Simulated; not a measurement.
A nudged elastic band was laid between two geometries of CH5B + FH (9 atoms, charge 0, multiplicity 1).

Level of theory: RKS B3LYP-D4/def2-SVP.

* movable images: 5
* climbing image: yes
* spring: 5.0 eV/Å²
* optimiser: quadratic models (default)
* start path: through a guess of the saddle point
* force threshold: 0.05 eV/Å
* iteration limit: 60
* end points: relaxed

First end point:

```xyz
9
Properties=species:S:1:pos:R:3
B 0.019 0.059 0.285
C 0.047 0.237 1.850
H -0.886 -0.042 2.372
H 0.908 -0.232 2.356
H 0.158 1.327 2.017
H 1.057 0.043 -0.332
H -1.007 0.260 -0.320
F -0.211 -2.088 0.318
H -0.440 -2.180 1.215
```

Last end point:

```xyz
9
Properties=species:S:1:pos:R:3
B -0.054 -0.438 -0.736
C -0.024 -0.135 2.540
H -0.936 0.069 3.118
H 0.840 -0.185 3.218
H 0.134 0.677 1.815
H 1.067 0.003 -0.805
H -1.055 0.235 -0.783
F -0.196 -1.747 -0.624
H -0.132 -1.096 2.017
```

Problem. Which bonds break or form, and what moves?

Solution. Bonds broken: B1–C2, F8–H9. Bonds formed: B1–F8, C2–H9. CH5B + FH becomes BFH2 + CH4.

Problem. What energy profile does the band end with?

Solution. The run converged. The highest image is number 2 of 0 to 6, 0.60 eV above the first end and 2.19 eV above the last; the last end lies 1.59 eV below the first. Neighbouring images differ by up to 1.2 eV, so the band resolves the path poorly. A vibrational analysis at the climbing image gives one clearly imaginary mode, 1163i cm⁻¹: a first-order saddle point. The orbitals stay closed-shell, which can raise the energy where a bond breaks towards radicals; this wasn't checked here.

```
image  path coordinate (Å)  energy (eV)  B1–C2 (Å)  F8–H9 (Å)  B1–F8 (Å)
    0                 0.00         0.00       1.58       0.93       2.16
    1                 0.60         0.10       1.59       0.94       1.99
    2                 1.19         0.60       1.73       1.14       1.65
    3                 1.78        -0.64       2.10       1.65       1.40
    4                 2.37        -1.37       2.56       2.07       1.34
    5                 2.96        -1.56       2.95       2.45       1.32
    6                 3.55        -1.59       3.29       2.72       1.32
```

Problem. What is the geometry of the highest image?

Solution. 
```xyz
9
Properties=species:S:1:pos:R:3
B -0.009 -0.234 0.190
C -0.017 -0.027 1.903
H -0.944 -0.166 2.485
H 0.855 -0.350 2.492
H 0.085 1.064 1.769
H 1.090 -0.030 -0.253
H -0.991 0.253 -0.305
F -0.238 -1.865 0.254
H -0.187 -1.262 1.225
```

Run time: 2.6 min on 1 thread of Arm Neoverse V2 (shared host), peak memory 0.13 GiB.
